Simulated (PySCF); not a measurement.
# singlet SiH+: levels of theory compared

Wanted: a comparison of 5 runs (B2PLYP/ccECP-cc-pVDZ, PBE0/ccECP-cc-pVDZ, CCSDT(Q)/ccECP-cc-pVDZ, NEVPT2(2,2)/ccECP-cc-pVDZ, CCSD(T)/ccECP-cc-pVDZ) of singlet SiH+. 

The results are computed with PySCF 2.14.0.

## Step 1: Starting point

SiH+ has 2 atoms, charge +1, and is taken as a singlet. As SMILES of the parent species, `[SiH]`. Geometry: relaxed at PBE0-D4/def2-TZVP. That shape belongs to the parent species and isn't relaxed for this state.

Bond lengths: Si1–H2 1.532 Å.

## Step 2: The energy at B2PLYP/ccECP-cc-pVDZ (core potential) (run 1)

Contents of geometry.xyz:

```xyz
2
HSi
Si     0.000000     0.000000    -0.007580
H      0.000000     0.000000     1.524140
```

Contents of calc.py:

```python
from pyscf import gto, dft, mp

mol = gto.M(
    atom='geometry.xyz',
    basis='ccecp-cc-pvdz',
    verbose=3,
    ecp={'Si': 'ccecp', 'H': 'ccecp'},
    charge=1,
    max_memory=1860,
)

myscf = dft.RKS(mol)
myscf.xc = '0.53*HF + 0.47*B88, 0.73*LYP'
myscf.conv_tol = 1e-10
myscf.grids.level = 5
myscf.kernel()
if not myscf.converged:
    myscf = myscf.newton().run(myscf.mo_coeff, myscf.mo_occ)

pt = mp.MP2(myscf).run()
etot = myscf.e_tot + 0.27 * pt.e_corr
print('PT2 part  %.8f' % (0.27 * pt.e_corr))
print('E(%s) = %.9f' % ('B2PLYP', etot))
```

Started as:

```bash
$ OMP_NUM_THREADS=1 python calc.py
```

Standard output:

```text
converged SCF energy = -4.03116523802502
E(RMP2) = -4.10580538509498  E_corr = -0.0746401470699583
E(SCS-RMP2) = -4.11724643254034  E_corr = -0.0860811945153252
PT2 part  -0.02015284
E(B2PLYP) = -4.051318078
```

It took 1.4 s on 1 thread of Arm Neoverse V1, shared host; peak memory 0.16 GiB.

## Step 3: The energy at PBE0/ccECP-cc-pVDZ (core potential) (run 2)

Contents of job.py:

```python
from pyscf import gto, dft

system = gto.M(
    atom='Si 0.000000 0.000000 -0.007580; H -0.000000 -0.000000 1.524140',
    max_memory=1860,
    charge=1,
    spin=0,
    basis='ccecp-cc-pvdz',
    verbose=3,
    ecp={'Si': 'ccecp', 'H': 'ccecp'},
)

mf = dft.RKS(system)
mf.xc = 'pbe0'
mf.grids.level = 5
mf.conv_tol = 1e-10
mf.kernel()
if not mf.converged:
    mf = mf.newton().run(mf.mo_coeff, mf.mo_occ)

energy = mf.e_tot
print(f'total energy: {energy:.8f} hartree')
```

Started as:

```bash
$ OMP_NUM_THREADS=1 python job.py
```

Standard output:

```text
converged SCF energy = -4.06737143292898
total energy: -4.06737143 hartree
```

Run time: 1.5 s. Hardware: 1 thread of Arm Neoverse V1, shared host; peak memory 0.16 GiB.

## Step 4: A single-point energy at CCSDT(Q)/ccECP-cc-pVDZ (core potential) (run 3)

Contents of input.py:

```python
from pyscf import gto, scf, cc

mol = gto.M(
    atom='''
Si     0.000000     0.000000    -0.007580
H      0.000000     0.000000     1.524140
''',
    basis='ccecp-cc-pvdz',
    charge=1,
    max_memory=1860,
    ecp={'Si': 'ccecp', 'H': 'ccecp'},
    verbose=3,
)

hf = scf.RHF(mol)
hf.conv_tol = 1e-10
hf.kernel()
if not hf.converged:
    hf = hf.newton().run(hf.mo_coeff, hf.mo_occ)

mycc = cc.CCSDT(hf)
mycc.kernel()
e_bracket, e_q = mycc.ccsdt_q()
energy = mycc.e_tot + e_q
print('E = %.10f Eh' % energy)
```

Started as:

```bash
$ OMP_NUM_THREADS=1 python input.py
```

Standard output:

```text
converged SCF energy = -3.97111639271743
_make_eris_incore_RCCSDT

WARN: A large `blksize` is being used, which may cause large memory consumption
      for storing contraction intermediates. If memory is sufficient, consider using
      `pyscf.cc.rccsdt_highm.RCCSDT` instead.

WARN: A large `blksize_oovv` is being used, which may cause large memory consumption
      for storing contraction intermediates. If memory is sufficient, consider using
      `pyscf.cc.rccsdt_highm.RCCSDT` instead.

WARN: A large `blksize_oooo` is being used, which may cause large memory consumption
      for storing contraction intermediates. If memory is sufficient, consider using
      `pyscf.cc.rccsdt_highm.RCCSDT` instead.

RCCSDT converged
E(RCCSDT) = -4.05462654479122   E_corr = -0.08351015207379274
E_corr(same-spin) = -0.00358309349186272
E_corr(oppo-spin) = -0.07992705858193
_make_eris_incore_RCCSDT
E = -4.0546627206 Eh
```

Wall time 1 s (1 thread of Arm Neoverse V1, shared host); peak memory 0.12 GiB.

Run 4 isn't shown in full; the table further down has it.

## Step 5: The energy at CCSD(T)/ccECP-cc-pVDZ (core potential) (run 5)

Contents of calc.py:

```python
from pyscf import gto, cc

mol = gto.M(
    atom='''
Si       0.000000       0.000000      -0.007580
H        0.000000       0.000000       1.524140
''',
    max_memory=1860,
    charge=1,
    verbose=4,
    ecp='ccecp',
    basis='ccecp-cc-pvdz',
)

hf = mol.RHF()
hf.conv_tol = 1e-10
hf.kernel()
if not hf.converged:
    hf = hf.newton().run(hf.mo_coeff, hf.mo_occ)

mycc = cc.CCSD(hf)
mycc.kernel()
e_t = mycc.ccsd_t()
e_final = mycc.e_tot + e_t
print('Final energy', e_final)
```

Started as:

```bash
$ OMP_NUM_THREADS=1 python calc.py
```

Standard output:

```text
PySCF version 2.14.0

[INPUT] num. atoms = 2
[INPUT] num. electrons = 4
[INPUT] charge = 1
[INPUT] spin (= nelec alpha-beta = 2S) = 0
[INPUT] symmetry False subgroup None
[INPUT] Mole.unit = angstrom
[INPUT] Symbol           X                Y                Z      unit          X                Y                Z       unit  Magmom
[INPUT]  1 Si     0.000000000000   0.000000000000  -0.007580000000 AA    0.000000000000   0.000000000000  -0.014324124024 Bohr   0.0
[INPUT]  2 H      0.000000000000   0.000000000000   1.524140000000 AA    0.000000000000   0.000000000000   2.880207175495 Bohr   0.0

nuclear repulsion = 1.38191630564333
number of shells = 8
number of NR pGTOs = 61
number of NR cGTOs = 18
basis = ccecp-cc-pvdz
ecp = ccecp

[... 33 lines left out ...]
converged SCF energy = -3.97111639271743
[... 11 lines left out ...]
Init t2, MP2 energy = -4.02935589778468  E_corr(MP2) -0.0582395050672492
[... 12 lines left out ...]
CCSD converged
[... 2 lines left out ...]
Final energy -4.054265982359338
```

Wall time 1 s (1 thread of Arm Neoverse V1, shared host); peak memory 0.12 GiB.

## Step 6: The series

```csv
run,level,frozen core orbitals,integration grid,energy (Eh),HOMO energy (eV),LUMO energy (eV),HOMO–LUMO gap (eV),wall time
1,B2PLYP/ccECP-cc-pVDZ (core potential),0,5,-4.051318,-16.52,-9.35,7.17,1.4 s
2,PBE0/ccECP-cc-pVDZ (core potential),–,5,-4.067371,-15.56,-10.74,4.82,1.5 s
3,CCSDT(Q)/ccECP-cc-pVDZ (core potential),0,–,-4.054663,-18.12,-7.20,10.92,1 s
4,"NEVPT2(2,2)/ccECP-cc-pVDZ (core potential)",0,–,-4.031668,-18.12,-7.20,10.92,1 s
5,CCSD(T)/ccECP-cc-pVDZ (core potential),0,–,-4.054266,-18.12,-7.20,10.92,1 s
```

## Step 7: Outcome

| quantity | value |
| --- | --- |
| run 5: total energy | -4.05427 Eh |
| run 5: HOMO energy (Hartree–Fock orbitals) | -18.12 eV |
| run 5: LUMO energy (Hartree–Fock orbitals) | -7.20 eV |
| run 5: HOMO–LUMO gap (Hartree–Fock orbitals) | 10.92 eV |
| run 5: correlation energy | -83.1 mEh |
| run 5: (T) correction | -1.10 mEh |
| run 5: T1 diagnostic | 0.012 |

Totals of different functionals can't be ranked against each other. All runs together took 5.9 s, the longest 1.5 s.
